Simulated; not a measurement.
Input:

Input:
```yaml
crystal:
  periodic: [false, false, false]
  atoms:
    - {symbol: F, position_ang: [-0.02225252, 1.11779558, -0.29098290]}
    - {symbol: O, position_ang: [0.18529947, -0.00260891, 0.50398691]}
    - {symbol: F, position_ang: [-0.07464433, -1.11750055, -0.28329124]}
    - {symbol: H, position_ang: [-0.61032413, 0.01821598, 1.13657204]}
basis:
  gaussian:
    orbitals: def2-TZVPD
hamiltonian:
  xc: {name: HSE06}
total_charge: 1
output: {forces: true}
```

**Question.** What final total energy does it print?

**Answer.** -274.69009 Eh (HSE06/def2-TZVPD). The basis has 129 functions.

It need not be the lowest isomer of its formula.
